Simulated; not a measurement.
Elastic constant C12 (GPa) of solids drawn from the class of carbides, at two levels: PBE (PAW), and LDA (PAW).

```csv
solid,PBE,LDA,shift (%)
hexagonal WC,224,253,+12.9
rock-salt NbC,122,128,+4.9
antifluorite Be2C,17.0,21.6,+27
rock-salt HfC,102,108,+5.9
rock-salt TaC,127,133,+4.7
rock-salt ZrC,104,110,+5.8
rock-salt TiC,121,129,+6.6
```

The shifts run from +4.7 % to +27 %, with a median of +5.9 %.

Over all 7 rows LDA is the larger in 7.

The program's runs of these crystals have no spin polarisation.

Spin–orbit coupling is left out, also for the solids with elements from indium on (hexagonal WC, rock-salt HfC, rock-salt TaC); its size isn't shown.

Each level is taken at its own relaxed cell. The program's density-functional and Hartree–Fock values are scalar-relativistic unless marked +SOC, with PAW data made under PBE.
